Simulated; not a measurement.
An input meant for the cluster Si3H6⁻ (charge -1, doublet; with a point charge).

```yaml
crystal:
  periodic: [false, false, false]
  atoms:
    - {symbol: Si, position_ang: [-1.299416, 0.405191, -0.840880]}
    - {symbol: Si, position_ang: [1.450110, -1.063909, 0.887190]}
    - {symbol: Si, position_ang: [0.510302, 1.020478, 0.514971]}
    - {symbol: H, position_ang: [0.616101, -1.800537, 1.914439]}
    - {symbol: H, position_ang: [-2.262217, -0.498153, -0.123104]}
    - {symbol: H, position_ang: [1.406822, 1.581844, -0.580310]}
    - {symbol: H, position_ang: [-1.040455, -0.296362, -2.146441]}
    - {symbol: H, position_ang: [2.770899, -0.928316, 1.621224]}
    - {symbol: H, position_ang: [-2.152145, 1.579765, -1.247099]}
basis:
  gaussian: {orbitals: def2-mTZVP, final_grid: {core_spheres: 5, valence_spheres: 4, degree: 11}, point_charges: [{charge: -1.00, position_ang: [6.553, -0.110, -0.567]}]}
total_charge: -1
magnetization: {spin_polarized: true, initial_magnetization: 1}
hamiltonian: {xc: {name: HF}}
correlation: {method: mp2, frozen_orbitals: {Si: 0}}
scf: {omitted_lower_state_checks: [starts]}
```

```sh
$ dft run in.yaml --threads 4 --pin off --events-out ev --progress --plain --max-ram 3916MiB
```

Output, abridged:

```
Functional definition: HF
Error: "frozen_orbitals" has no count for H
```

In this input frozen orbitals are typed for one element alone, and the program wants a count for each (the count typed has to fit that element's core, too). The program refused the input.

Run time: the run behind this (9 atoms in its input) lasted 0.05 s of wall time on 4 threads of Arm Neoverse V1. The host was shared with other jobs. The program was a development build.
